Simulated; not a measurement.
## Energy profile

The step: CH₃NO₂ ([NH2][C]([O])[OH]) + NH₃ → CH₃NO₂ ([NH][C]([OH])[OH]) + NH₃; bonds formed: H1–N7, O5–H6; bonds broken: H1–N2, H6–N7 (atoms numbered as in the saddle structure below).

```xyz
11
angstrom
H 0.0742 -1.2795 0.1339
N 1.1630 -0.1785 -0.2606
C 0.4987 0.9384 -0.2323
O 1.1390 2.0944 -0.5246
O -0.7380 1.0412 0.0551
H -1.1352 -0.2618 0.3061
N -0.9834 -1.3991 0.4044
H 2.1313 -0.0398 -0.5116
H 0.4737 2.7882 -0.4459
H -1.1169 -1.7563 1.3410
H -1.5062 -1.9472 -0.2657
```

Electronic energies by CCSD(T) at an estimated basis limit (MP2 extrapolated from triple and quadruple zeta, plus CCSD(T) − MP2 in triple zeta), on PBE0-D4/def2-TZVP structures; CH$_{6}$N$_{2}$O$_{2}$, closed shell; no counterpoise correction. Computed with an electronic-structure code (basis: def2-TZVPP and def2-QZVPP); correlated methods freeze the cores. Extrapolation: Hartree–Fock as exp(−7.88 √X), correlation as X^−2.97.

Question: Give the profile in kcal/mol, counted from the separated reactants. (An estimate is asked for; the value comes from the calculation.)

Answer: The calculation gives:
```tsv
point	kcal/mol
separated: CH$_{3}$NO$_{2}$ (linked as [NH2][C]([O])[OH]; H1, N2, C3, O4, O5, H8, H9; singlet) + NH$_{3}$ (H6, N7, H10, H11; singlet)	0.00
start structure	-8.68
saddle	14.07
end structure	5.39
separated: NH$_{3}$ (H1, N7, H10, H11; singlet) + CH$_{3}$NO$_{2}$ (linked as [NH][C]([OH])[OH]; N2, C3, O4, O5, H6, H8, H9; singlet)	18.20
```

The T1 diagnostic stays at or below 0.015.

For scale, one of the runs: CCSD(T)/def2-TZVPP, 239 basis functions, launched by `dft run in.yaml --threads 4 --pin off --events-out ev --progress --plain --max-ram 9574MiB`. Time: 98 s of wall clock on 4 CPU threads of a Oxide Virtual Turin-like; the host was shared. Peak host memory: 5 GiB.
